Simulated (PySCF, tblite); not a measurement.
Isomers of C14H10. All values are computed: GFN2-xTB (tblite) harmonic vibrations without scaling, gas phase. Against measured fundamentals such values can be off by several per cent, at times by over 20. One conformer each.

Electronic energies: PBE0-D3(BJ)/def2-SVP at its own geometries (PySCF, gas phase).

```json
{"SMILES": "c1ccc2c(c1)ccc1ccccc12", "electronic energy, lowest = 0 (kJ/mol)": "0.0"}
{"SMILES": "c1ccc2cc3ccccc3cc2c1", "electronic energy, lowest = 0 (kJ/mol)": "25.4"}
{"SMILES": "C(#Cc1ccccc1)c1ccccc1", "electronic energy, lowest = 0 (kJ/mol)": "241.1"}
```

**Question.** How do GFN2-xTB zero-point energies change the relative energies?

**Answer.** 
```csv
SMILES,ZPE (kJ/mol),of it from modes above 1550 cm⁻¹,electronic (kJ/mol),"with ZPE, lowest = 0 (kJ/mol)",lowest mode (cm⁻¹),rings
c1ccc2c(c1)ccc1ccccc12,494.5,222.4,0.0,0.0,80,3
c1ccc2cc3ccccc3cc2c1,493.2,212.7,25.4,24.1,83,3
C(#Cc1ccccc1)c1ccccc1,486.1,236.1,241.1,232.7,15,2
```

The zero-point energies span 8.4 kJ/mol, from `C(#Cc1ccccc1)c1ccccc1` to `c1ccc2c(c1)ccc1ccccc12`. The order is unchanged.

**Question.** And how do the electronic energies of GFN2-xTB itself compare?

**Answer.** `c1ccc2c(c1)ccc1ccccc12` 0.0; `c1ccc2cc3ccccc3cc2c1` 18.8; `C(#Cc1ccccc1)c1ccccc1` 211.8 kJ/mol, lowest = 0. Against the energies above, taken from the same isomer `c1ccc2c(c1)ccc1ccccc12`, the largest difference is 29.3 kJ/mol. The two levels were optimised apart and needn't hold the same conformer.

Wall time of the runs with 24 atoms in the input: PBE0-D3(BJ)/def2-SVP geometry optimisation in PySCF (3 runs), 2 to 3.2 min each. They ran on 2 threads of various Intel Xeon processors. The hosts were shared with other jobs, which can slow a run.
